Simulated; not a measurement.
**triplet C4H8S2: levels of theory compared**

We compute a comparison of 6 runs (UHF/3-21G, UHF/6-31G*, U-revPBE/6-31G*, UMP2/6-31G*, UCCSD/6-31G*, UCCSD(T)/6-31G*) of triplet C4H8S2. 

The calculation is run with an electronic-structure code.

32 further runs of the same task are left out: 32 set aside as unsound or not needed. Runs told in other sessions of the task aren't counted.

**1. The system as given**

C4H8S2 has 14 atoms, charge 0, and is taken as a triplet. As SMILES of the parent species, `C1CSCSC1`. Geometry: relaxed at PBE0-D4/def2-TZVP. The six-membered ring is boat-like, not the chair, which as a rule lies lower. That shape belongs to the parent species and isn't relaxed for this state.

Bond lengths: C1–C2 1.526 Å, C2–S3 1.804 Å, S3–C4 1.813 Å, C4–S5 1.812 Å, C1–C6 1.526 Å, S5–C6 1.804 Å, C1–H7 1.095 Å, C1–H8 1.095 Å, C2–H9 1.091 Å, C2–H10 1.091 Å, C4–H11 1.091 Å, C4–H12 1.091 Å, C6–H13 1.091 Å, C6–H14 1.091 Å. Some angles: C1–C2–S3 112.3°, C2–C1–C6 113.1°, C2–S3–C4 99.3°, S3–C4–S5 115.0°, C4–S5–C6 99.3°, C1–C6–S5 112.3°, C1–C2–H9 111.3°, C1–C2–H10 111.2°, S3–C2–H9 106.0°, S3–C2–H10 108.3°.

**2. The energy at UHF/3-21G (run 1)**

The input, run.yaml:

```yaml
crystal:
  periodic: [false, false, false]
  atoms:
    - symbol: C
      position_ang: [0.200700, 1.300440, 0.332340]
    - symbol: C
      position_ang: [-0.573850, 0.859700, -0.905910]
    - symbol: S
      position_ang: [0.162040, -0.585950, -1.695790]
    - symbol: C
      position_ang: [-0.284080, -1.847070, -0.472420]
    - symbol: S
      position_ang: [-0.446170, -1.239960, 1.227590]
    - symbol: C
      position_ang: [0.725270, 0.130620, 1.159440]
    - symbol: H
      position_ang: [-0.457220, 1.922660, 0.947630]
    - symbol: H
      position_ang: [1.051620, 1.921570, 0.034450]
    - symbol: H
      position_ang: [-0.586050, 1.643760, -1.664650]
    - symbol: H
      position_ang: [-1.610780, 0.626060, -0.660090]
    - symbol: H
      position_ang: [0.491120, -2.613000, -0.533970]
    - symbol: H
      position_ang: [-1.244620, -2.301280, -0.722250]
    - symbol: H
      position_ang: [0.903460, 0.426390, 2.194490]
    - symbol: H
      position_ang: [1.668560, -0.243920, 0.759150]
basis:
  gaussian: {orbitals: 3-21G.json}
magnetization: {spin_polarized: true, initial_magnetization: 2}
hamiltonian: {xc: hf}
accuracy: high
output: {orbitals: {seedname: orbitals}}
```

The basis set 3-21G is read from a file made from the Basis Set Exchange's data (not shown).

Command:

```bash
$ dft run run.yaml --threads 1 --pin off --max-ram 3480MiB --events-out events.jsonl --progress --plain --runs-dir runs
```

The log of the run:

```text
Warning: RAYON_NUM_THREADS=1 ignored (pool sized by the plan → 1); use --threads N
Functional definition: HF
  name "HF"
  exchange = exact_x
  correlation = 0
1994 factors; integrals over basis functions are off by at most 1.1e-8 eV
mean field evaluation 1: about -25743.1338 eV, gradient 1.5e1 eV
mean field evaluation 2: about -25743.9894 eV, gradient 1.5e1 eV
mean field evaluation 4: about -25745.7326 eV, gradient 1.6e0 eV
mean field evaluation 8: about -25745.8217 eV, gradient 3.1e-1 eV
mean field evaluation 16: about -25745.8302 eV, gradient 4.4e-2 eV
mean field evaluation 32: about -25746.4900 eV, gradient 1.6e-8 eV
mean field evaluation 64: about -25746.0135 eV, gradient 2.0e0 eV
mean field evaluation 96: about -25746.4046 eV, gradient 4.0e-1 eV
mean field evaluation 128: about -25741.5417 eV, gradient 9.7e0 eV
mean field evaluation 160: about -25741.4447 eV, gradient 4.9e0 eV
mean field evaluation 192: about -25745.2363 eV, gradient 5.7e-1 eV
mean field evaluation 224: about -25741.7948 eV, gradient 1.2e1 eV
mean field evaluation 256: about -25745.3119 eV, gradient 1.1e0 eV
mean field evaluation 288: about -25745.8305 eV, gradient 7.8e-2 eV
mean field evaluation 320: about -25745.8302 eV, gradient 1.8e-7 eV
mean field -25746.49080431 eV, -946.1660854602 hartree, gradient 1.8e-8 eV, S^2 2.019179; 4 other end points of the search recorded, 0 dependent functions left out
reference -25746.49080431 eV, -946.1660854602 hartree; 33, 31 occupied and 45, 47 virtual orbitals, 1994 factors
Total energy: -25746.49080431 eV, -946.1660854602 hartree
```

Wall time 15 s (1 thread of Arm Neoverse V1, shared host); peak memory 0.49 GiB.

**3. A single-point energy at UHF/6-31G(d) (spherical functions) (run 2)**

The input, run.yaml:

```yaml
crystal:
  periodic: [false, false, false]
  atoms:
    - {symbol: C, position_ang: [0.200700, 1.300440, 0.332340]}
    - {symbol: C, position_ang: [-0.573850, 0.859700, -0.905910]}
    - {symbol: S, position_ang: [0.162040, -0.585950, -1.695790]}
    - {symbol: C, position_ang: [-0.284080, -1.847070, -0.472420]}
    - {symbol: S, position_ang: [-0.446170, -1.239960, 1.227590]}
    - {symbol: C, position_ang: [0.725270, 0.130620, 1.159440]}
    - {symbol: H, position_ang: [-0.457220, 1.922660, 0.947630]}
    - {symbol: H, position_ang: [1.051620, 1.921570, 0.034450]}
    - {symbol: H, position_ang: [-0.586050, 1.643760, -1.664650]}
    - {symbol: H, position_ang: [-1.610780, 0.626060, -0.660090]}
    - {symbol: H, position_ang: [0.491120, -2.613000, -0.533970]}
    - {symbol: H, position_ang: [-1.244620, -2.301280, -0.722250]}
    - {symbol: H, position_ang: [0.903460, 0.426390, 2.194490]}
    - {symbol: H, position_ang: [1.668560, -0.243920, 0.759150]}
basis:
  gaussian: {orbitals: 6-31G_st_-spherical.json}
magnetization: {spin_polarized: true, initial_magnetization: 2}
hamiltonian: {xc: hf}
accuracy: high
output: {orbitals: {seedname: orbitals}}
```

The basis set 6-31G* is read from a file made from the Basis Set Exchange's data (not shown).

Command:

```bash
$ dft run run.yaml --threads 1 --pin off --max-ram 3480MiB --events-out events.jsonl --progress --plain --runs-dir runs
```

The log of the run, cut to the lines that bear on the results:

```text
Warning: RAYON_NUM_THREADS=1 ignored (pool sized by the plan → 1); use --threads N
Functional definition: HF
  name "HF"
[...]
2730 factors; integrals over basis functions are off by at most 4.1e-9 eV
[...]
mean field -25876.70349777 eV, -950.9513136836 hartree, gradient 4.2e-8 eV, S^2 2.024116; 3 other end points of the search recorded, 0 dependent functions left out
reference -25876.70349777 eV, -950.9513136836 hartree; 33, 31 occupied and 75, 77 virtual orbitals, 2730 factors
Total energy: -25876.70349777 eV, -950.9513136836 hartree
```

Run time: 39 s. Hardware: 1 thread of Arm Neoverse V1, shared host; peak memory 0.57 GiB.

Run 3 isn't shown in full; the table further down has it.

**4. The energy at UMP2/6-31G(d) (spherical functions) (run 4)**

The input, in.yaml:

```yaml
basis:
  gaussian:
    orbitals: 6-31G_st_-spherical.json
crystal:
  periodic: [false, false, false]
  atoms:
    - {symbol: C, position_ang: [0.200700, 1.300440, 0.332340]}
    - {symbol: C, position_ang: [-0.573850, 0.859700, -0.905910]}
    - {symbol: S, position_ang: [0.162040, -0.585950, -1.695790]}
    - {symbol: C, position_ang: [-0.284080, -1.847070, -0.472420]}
    - {symbol: S, position_ang: [-0.446170, -1.239960, 1.227590]}
    - {symbol: C, position_ang: [0.725270, 0.130620, 1.159440]}
    - {symbol: H, position_ang: [-0.457220, 1.922660, 0.947630]}
    - {symbol: H, position_ang: [1.051620, 1.921570, 0.034450]}
    - {symbol: H, position_ang: [-0.586050, 1.643760, -1.664650]}
    - {symbol: H, position_ang: [-1.610780, 0.626060, -0.660090]}
    - {symbol: H, position_ang: [0.491120, -2.613000, -0.533970]}
    - {symbol: H, position_ang: [-1.244620, -2.301280, -0.722250]}
    - {symbol: H, position_ang: [0.903460, 0.426390, 2.194490]}
    - {symbol: H, position_ang: [1.668560, -0.243920, 0.759150]}
magnetization:
  spin_polarized: true
  initial_magnetization: 2
correlation:
  method: mp2
  frozen_orbitals: {C: 1, H: 0, S: 5}
accuracy: high
```

The basis set 6-31G* is read from a file made from the Basis Set Exchange's data (not shown).

Command:

```bash
$ dft run in.yaml --threads 1 --pin off --max-ram 3480MiB --events-out events.jsonl --progress --plain --runs-dir runs
```

The log of the run, cut to the lines that bear on the results:

```text
Warning: RAYON_NUM_THREADS=1 ignored (pool sized by the plan → 1); use --threads N
Functional definition: HF
  name "HF"
[...]
2730 factors; integrals over basis functions are off by at most 4.1e-9 eV
[...]
mean field -25876.70349777 eV, -950.9513136836 hartree, gradient 3.0e-8 eV, S^2 2.024116; 13 other end points of the search recorded, 0 dependent functions left out
14 core orbitals not correlated: weight in the atoms' cores, before any rotation towards them, 1.000 or more for the frozen orbitals, at most 0.000 for the correlated occupied ones
reference -25876.70349777 eV, -950.9513136836 hartree; 19, 17 occupied and 75, 77 virtual orbitals, 2730 factors
second order -20.48714835 eV of doubles, -0.00000000 eV of singles
Total energy: -25897.19064612 eV, -951.7042024987 hartree
```

It took 35 s on 1 thread of Arm Neoverse V1, shared host; peak memory 0.57 GiB.

Run 5 isn't shown in full; the table further down has it.

**5. The energy at UCCSD(T)/6-31G(d) (spherical functions) (run 6)**

in.yaml, as its differences from that of step 4:

```diff
@@ -1,4 +1 @@
-basis:
-  gaussian:
-    orbitals: 6-31G_st_-spherical.json
 crystal:
@@ -20,2 +17,5 @@
     - {symbol: H, position_ang: [1.668560, -0.243920, 0.759150]}
+basis:
+  gaussian:
+    orbitals: 6-31G_st_-spherical.json
 magnetization:
@@ -24,4 +24,6 @@
 correlation:
-  method: mp2
+  method: ccsd_t
   frozen_orbitals: {C: 1, H: 0, S: 5}
 accuracy: high
+scf:
+  omitted_lower_state_checks: [cluster_reference, increment]
```

The basis set 6-31G* is read from a file made from the Basis Set Exchange's data (not shown).

Command:

```bash
$ dft run in.yaml --threads 1 --pin off --max-ram 3480MiB --events-out events.jsonl --progress --plain --runs-dir runs
```

The log of the run:

```text
Warning: RAYON_NUM_THREADS=1 ignored (pool sized by the plan → 1); use --threads N
[... 14 lines left out ...]
14 core orbitals not correlated: weight in the atoms' cores, before any rotation towards them, 1.000 or more for the frozen orbitals, at most 0.000 for the correlated occupied ones
[... 39 lines left out ...]
Total energy: -25899.92156712 eV, -951.8045619942 hartree
Checks for a lower state left out: cluster_reference, increment
```

It took 6.2 min on 1 thread of Arm Neoverse V1, shared host; peak memory 2 GiB.

**6. All runs side by side**

| run | level | frozen core orbitals | energy (Eh) | ⟨S²⟩ | wall time |
| --- | --- | --- | --- | --- | --- |
| 1 | UHF/3-21G | – | -946.166085 | 2.019 | 15 s |
| 2 | UHF/6-31G* (spherical functions) | – | -950.951314 | 2.024 | 39 s |
| 3 | U-revPBE/6-31G* (spherical functions) | – | -953.219050 | 2.003 | 46 s |
| 4 | UMP2/6-31G* (spherical functions) | 14 | -951.704202 | 2.024 | 35 s |
| 5 | UCCSD/6-31G* (spherical functions) | 14 | -951.774581 | 2.024 | 4.6 min |
| 6 | UCCSD(T)/6-31G* (spherical functions) | 14 | -951.804562 | 2.024 | 6.2 min |

**7. What came out**

| quantity | value |
| --- | --- |
| run 6: total energy | -951.80456 Eh |
| run 6: correlation energy (14 core orbitals frozen) | -853.2 mEh |
| run 6: (T) correction | -29.98 mEh |
| run 6: ⟨S²⟩ of the reference determinant | 2.024 |
| run 6: T1 diagnostic | 0.026 |

In words: Below the UHF energy at the same shape and in the same basis (6-31G*): UMP2 -752.9 mEh; UCCSD -823.3 mEh; UCCSD(T) -853.2 mEh. All runs together took 13 min, the longest 6.2 min.
